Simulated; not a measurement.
Results of PBEsol-D3(BJ) (PAW) for spinel ZnGa2O4.

Settings: plane-wave cutoff 520 eV, 8×8×8 k mesh, Fermi–Dirac smearing 0.01 eV, scalar-relativistic PAW data made under PBE.

Cell (relaxed at this level):

```yaml
crystal:
  lattice:
    - [0.00000, 4.14845, 4.14845]
    - [4.14845, 0.00000, 4.14845]
    - [4.14845, 4.14845, 0.00000]
  atoms:
    - { symbol: Zn, position: [0.00000, 0.00000, 0.00000] }
    - { symbol: Zn, position: [0.25000, 0.25000, 0.25000] }
    - { symbol: Ga, position: [0.62500, 0.12500, 0.62500] }
    - { symbol: Ga, position: [0.12500, 0.62500, 0.62500] }
    - { symbol: Ga, position: [0.62500, 0.62500, 0.12500] }
    - { symbol: Ga, position: [0.62500, 0.62500, 0.62500] }
    - { symbol: O, position: [0.38613, 0.84160, 0.38613] }
    - { symbol: O, position: [0.40840, 0.86387, 0.86387] }
    - { symbol: O, position: [0.38613, 0.38613, 0.84160] }
    - { symbol: O, position: [0.86387, 0.40840, 0.86387] }
    - { symbol: O, position: [0.38613, 0.38613, 0.38613] }
    - { symbol: O, position: [0.86387, 0.86387, 0.86387] }
    - { symbol: O, position: [0.84160, 0.38613, 0.38613] }
    - { symbol: O, position: [0.86387, 0.86387, 0.40840] }
```

Problem. Estimate the bulk modulus B0, band gap, smallest direct gap on the k points sampled and pressure derivative B′ of the bulk modulus that the calculation returns.

Solution. 
* **bulk modulus B0**: 195 GPa
* **band gap**: 2.61 eV (indirect)
* **smallest direct gap on the k points sampled**: 2.81 eV
* **pressure derivative B′ of the bulk modulus**: 4.5

Note: the bulk modulus comes from volumes at which shape and atoms were relaxed.

Spin–orbit coupling is not included.

The computed numbers hold no vibrational or temperature effects.

Computing time: roughly 7 core-minutes.
